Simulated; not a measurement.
Input (CCSD(T)/cc-pwCVTZ): A basis named .json is the Basis Set Exchange file of that set.

Input:
```yaml
crystal:
  periodic: [false, false, false]
  atoms:
    - {symbol: B, position_ang: [-0.09204277, 0.13541101, 0.33572135]}
    - {symbol: F, position_ang: [-1.10489359, -0.74593739, -0.07901131]}
    - {symbol: F, position_ang: [0.02219153, 1.21225224, -0.55982789]}
    - {symbol: F, position_ang: [1.13383693, -0.54154318, 0.45232733]}
basis:
  gaussian:
    orbitals: cc-pwCVTZ.json
total_charge: -1
magnetization: {spin_polarized: true, initial_magnetization: 1}
correlation: {method: ccsd_t, electrons: outside_noble_gas}
```

End of the output:

```
WARN dft: RAYON_NUM_THREADS=1 ignored (pool sized by the plan → 1); use --threads N
Functional definition: HF
integrals: 0.85 GiB planned
1053 factors; integrals over basis functions are off by at most 1.1e-3 eV
mean field: 0.55 GiB planned
mean field evaluation 1: about -8795.0601 eV, gradient 1.6e1 eV
mean field evaluation 2: about -8795.0685 eV, gradient 1.6e1 eV
mean field evaluation 4: about -8796.5895 eV, gradient 1.9e0 eV
mean field evaluation 8: about -8796.6411 eV, gradient 1.3e-1 eV
mean field evaluation 16: about -8796.4263 eV, gradient 5.2e0 eV
mean field -8796.64141463 eV, -323.2706094098 hartree, gradient 1.3e-6 eV, S^2 0.751820; 0 other end points of the search recorded, 0 dependent functions left out
4 core orbitals not correlated
reference -8796.64141463 eV, -323.2706094098 hartree; 13, 12 occupied and 155, 156 virtual orbitals, 1053 factors
second order -23.80100655 eV of doubles, -0.00000000 eV of singles
coupled cluster: 1.59 GiB planned
cycle   1  -23.25972908 eV  change    5.4e-1 eV  update   8.7e-2
cycle   2  -23.68871038 eV  change   -4.3e-1 eV  update   2.4e-2
cycle   3  -23.78113411 eV  change   -9.2e-2 eV  update   1.3e-2
cycle   4  -23.76469533 eV  change    1.6e-2 eV  update   3.4e-3
cycle   5  -23.76287352 eV  change    1.8e-3 eV  update   1.6e-3
cycle   6  -23.76404000 eV  change   -1.2e-3 eV  update   4.6e-4
cycle   7  -23.76399642 eV  change    4.4e-5 eV  update   1.8e-4
cycle   8  -23.76401559 eV  change   -1.9e-5 eV  update   5.3e-5
cycle   9  -23.76402147 eV  change   -5.9e-6 eV  update   1.8e-5
perturbative correction -0.71288138 eV, -0.0261979076 hartree
Total energy: -8821.11831748 eV, -324.1701189988 hartree
```
